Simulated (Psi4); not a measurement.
**C5H6 (pent-3-en-1-yne) at wB97M-V/cc-pVDZ**

What is the vertical singlet–triplet gap of C5H6 (pent-3-en-1-yne) at wB97M-V/cc-pVDZ? 

Program for the calculation: Psi4 1.11.

### Step 1. The structure to begin with

C5H6 has 11 atoms, charge 0, and is taken as a singlet. SMILES: `C#C/C=C/C`. The shape is that of a PBE0-D4/def2-TZVP optimisation.

Bond lengths: C1–C2 1.204 Å, C2–C3 1.417 Å, C3–C4 1.335 Å, C4–C5 1.485 Å, C1–H6 1.064 Å, C3–H7 1.088 Å, C4–H8 1.087 Å, C5–H9 1.091 Å, C5–H10 1.095 Å, C5–H11 1.095 Å. Some angles: C1–C2–C3 178.4°, C2–C3–C4 124.1°, C3–C4–C5 124.4°, C2–C1–H6 179.5°, C2–C3–H7 116.4°, C4–C3–H7 119.5°, C3–C4–H8 118.4°, C5–C4–H8 117.2°, C4–C5–H9 111.7°, C4–C5–H10 110.9°.

### Step 2. The energy at wB97M-V/cc-pVDZ

File input.json:

```json
{
  "schema_name": "qcschema_input",
  "schema_version": 1,
  "molecule": {
    "schema_name": "qcschema_molecule",
    "schema_version": 2,
    "symbols": ["C", "C", "C", "C", "C", "H", "H", "H", "H", "H", "H"],
    "geometry": [-2.86595864, 3.21366825, 3.78625526, -1.39669658, 2.16127977, 2.40543238, 0.38588207, 0.96565005, 0.80540127, -0.17555556, -0.91292669, -0.78215764, 1.68128933, -2.17526374, -2.4653367, -4.1772396, 4.13415384, 5.00097122, 2.3190719, 1.65766776, 0.9142495, -2.11838299, -1.57603159, -0.86171511, 3.57101546, -1.37855521, -2.24764025, 1.12174143, -1.99403901, -4.44898222, 1.77861023, -4.20331782, -2.06736038],
    "molecular_charge": 0,
    "molecular_multiplicity": 1,
    "fix_symmetry": "c1",
    "fix_com": true,
    "fix_orientation": true
  },
  "driver": "energy",
  "model": {
    "method": "wb97m-v",
    "basis": "cc-pVDZ"
  },
  "keywords": {
    "reference": "rks",
    "puream": true,
    "e_convergence": 1e-09,
    "d_convergence": 1e-08,
    "scf_type": "pk",
    "dft_radial_points": 99,
    "dft_spherical_points": 590
  }
}
```

Run with:

```bash
$ psi4 --qcschema input.json -n 1 --memory 1600MB
```

stdout:

```text
[...]
  Running in c1 symmetry.
[...]
  Nuclear repulsion =  138.745127931313164
[...]
  Multiplicity = 1
[...]
  Nalpha       = 18
  Nbeta        = 18
[...]
    Number of basis functions: 100
[...]
   @RKS iter   1:  -193.79417460743147   -7.88103e-01   5.21682e-03 DIIS/ADIIS
[...]
   @RKS iter  12:  -193.96195711308255   -2.75691e-12   4.50831e-09 DIIS
[...]
    Orbital Energies [Eh]
    ---------------------
    Doubly Occupied:
       1A    -10.374788     2A    -10.373962     3A    -10.361364
       4A    -10.357759     5A    -10.349601     6A     -0.940895
       7A     -0.873724     8A     -0.812525     9A     -0.698156
      10A     -0.637065    11A     -0.593663    12A     -0.545850
      13A     -0.523957    14A     -0.489402    15A     -0.461724
      16A     -0.429987    17A     -0.368512    18A     -0.322118
[...]
  @RKS Final Energy:  -193.96195711308255
   => Energetics <=
    Nuclear Repulsion Energy =            138.7451279313131636
    One-Electron Energy =                -533.6984838900476689
    Two-Electron Energy =                 221.2353808062916301
    DFT Exchange-Correlation Energy =     -20.3860454437632725
    Empirical Dispersion Energy =           0.0000000000000000
    VV10 Nonlocal Energy =                  0.1420634831235932
    Total Energy =                       -193.9619571130825477
[...]
 Multipole Moments:
 ------------------------------------------------------------------------------------
     Multipole            Electronic (a.u.)      Nuclear  (a.u.)        Total (a.u.)
 ------------------------------------------------------------------------------------
 L = 1.  Multiply by 2.5417464519 to convert [e a0] to [Debye]
 Dipole X            :         11.8709896          -11.7314199            0.1395697
 Dipole Y            :        -16.4196294           16.1543238           -0.2653056
 Dipole Z            :        -19.0717976           18.7870902           -0.2847074
 Magnitude           :                                                    0.4134309
[...]
```

The result, in JSON:

```text
{
 "driver": "energy",
 "model": {
  "method": "wb97m-v",
  "basis": "cc-pVDZ"
 },
 "success": true,
 "return_result": -193.96195711308255,
 "properties": {
  "calcinfo_nbasis": 100,
  "calcinfo_nmo": 100,
  "calcinfo_nalpha": 18,
  "calcinfo_nbeta": 18,
  "calcinfo_natom": 11,
  "nuclear_repulsion_energy": 138.74512793131316,
  "return_energy": -193.96195711308255,
  "scf_one_electron_energy": -533.6984838900477,
  "scf_two_electron_energy": 221.23538080629163,
  "scf_vv10_energy": 0.14206348312359318,
  "scf_xc_energy": -20.386045443763273,
  "scf_dipole_moment": [0.13956974755696905, -0.26530562835764826, -0.28470742087446865],
  "scf_total_energy": -193.96195711308255,
  "scf_iterations": 12
 }
}
```

It took 7.2 min on 1 thread of Intel Xeon Platinum 8488C (Sapphire Rapids), shared host; peak memory 0.94 GiB.

### Step 3. The triplet at the same level

File calc.inp:

```
memory 1600 mb

molecule {
  0 3
  C     -1.516600     1.700600     2.003600
  C     -0.739100     1.143700     1.272900
  C      0.204200     0.511000     0.426200
  C     -0.092900    -0.483100    -0.413900
  C      0.889700    -1.151100    -1.304600
  H     -2.210500     2.187700     2.646400
  H      1.227200     0.877200     0.483800
  H     -1.121000    -0.834000    -0.456000
  H      1.889700    -0.729500    -1.189400
  H      0.593600    -1.055200    -2.354300
  H      0.941200    -2.224300    -1.094000
  symmetry c1
  no_reorient
  no_com
}

set reference uks
set puream true
set e_convergence 1e-09
set d_convergence 1e-08
set scf_type pk
set dft_radial_points 99
set dft_spherical_points 590
set maxiter 200

e, wfn = energy("wb97m-v/cc-pVDZ", return_wfn=True)
print_variables()
```

Run with:

```bash
$ psi4 -i calc.inp -o calc.out -n 1
```

calc.out:

```text
[...]
  Running in c1 symmetry.
[...]
  Nuclear repulsion =  138.745127842496515
[...]
  Multiplicity = 3
[...]
  Nalpha       = 19
  Nbeta        = 17
[...]
    Number of basis functions: 100
[...]
   @UKS iter   1:  -193.64524072561142   -6.39169e-01   5.19529e-03 DIIS/ADIIS
[...]
   @UKS iter  18:  -193.82261526833864   -1.08002e-12   5.87626e-09 DIIS
[...]
   @S^2 Observed:                2.017561616E+00
[...]
    Orbital Energies [Eh]
    ---------------------
    Alpha Occupied:
       1A    -10.379403     2A    -10.369295     3A    -10.366100
       4A    -10.356734     5A    -10.356141     6A     -0.953925
       7A     -0.887636     8A     -0.822390     9A     -0.704823
      10A     -0.646599    11A     -0.603810    12A     -0.548113
      13A     -0.529968    14A     -0.489711    15A     -0.459721
      16A     -0.458343    17A     -0.385097    18A     -0.370193
      19A     -0.186732
    Alpha Virtual:
      20A      0.124497    21A      0.150853    22A      0.157836
      23A      0.167632    24A      0.183269    25A      0.209892
[...]
  @UKS Final Energy:  -193.82261526833864
   => Energetics <=
    Nuclear Repulsion Energy =            138.7451278424965153
    One-Electron Energy =                -533.4994278858894177
    Two-Electron Energy =                 221.1952529921537121
    DFT Exchange-Correlation Energy =     -20.4056490698467634
    Empirical Dispersion Energy =           0.0000000000000000
    VV10 Nonlocal Energy =                  0.1420808527472990
    Total Energy =                       -193.8226152683386374
[...]
 Multipole Moments:
 ------------------------------------------------------------------------------------
     Multipole            Electronic (a.u.)      Nuclear  (a.u.)        Total (a.u.)
 ------------------------------------------------------------------------------------
 L = 1.  Multiply by 2.5417464519 to convert [e a0] to [Debye]
 Dipole X            :         11.7841031          -11.7314198            0.0526833
 Dipole Y            :        -16.2501878           16.1543238           -0.0958640
 Dipole Z            :        -18.8907099           18.7870902           -0.1036197
 Magnitude           :                                                    0.1506734
[...]
```

Run time: 6.5 min. Hardware: 1 thread of Intel Xeon Platinum 8488C (Sapphire Rapids), shared host; peak memory 0.93 GiB.

### Step 4. What came out

Level: wB97M-V/cc-pVDZ.

```
                                        quantity          value
                           singlet: total energy  -193.96196 Eh
                          singlet: dipole moment         1.05 D
                            singlet: HOMO energy       -8.77 eV
                            singlet: LUMO energy        1.69 eV
                          singlet: HOMO–LUMO gap       10.46 eV
                           triplet: total energy  -193.82262 Eh
                          triplet: dipole moment         0.38 D
     triplet: HOMO energy (highest over α and β)       -5.08 eV
      triplet: LUMO energy (lowest over α and β)       -1.99 eV
                                   triplet: ⟨S²⟩          2.018
vertical energy of the triplet above the singlet       3.792 eV
```

What this shows: At this shape the triplet lies 3.79 eV (366 kJ/mol) above the singlet.
